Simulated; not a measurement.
```yaml
crystal:
  periodic: [false, false, false]
  atoms:
    - {symbol: F, position_ang: [1.506137, -2.081453, -0.055177]}
    - {symbol: C, position_ang: [1.060764, -0.836903, 0.088876]}
    - {symbol: C, position_ang: [-0.203670, -0.525389, -0.119383]}
    - {symbol: C, position_ang: [-0.714306, 0.860383, 0.042862]}
    - {symbol: F, position_ang: [-1.284969, 1.284949, -1.117992]}
    - {symbol: F, position_ang: [0.285956, 1.726949, 0.342710]}
    - {symbol: H, position_ang: [1.835844, -0.142428, 0.388604]}
    - {symbol: H, position_ang: [-0.921615, -1.281739, -0.413504]}
    - {symbol: H, position_ang: [-1.475642, 0.949332, 0.826005]}
basis:
  gaussian: {orbitals: "6-311G**"}
hamiltonian: {xc: {name: wPBEh}}
accuracy: high
output: {forces: true}
```

```sh
$ dft run in.yaml --threads 4 --pin off --events-out ev --progress --plain --max-ram 10444MiB
```

**Question.** How does the program answer? (Best estimate.)

**Answer.** Computed: The program refused the input.
```
Error: <dir> can't be read: No such file or directory (os error 2)
```
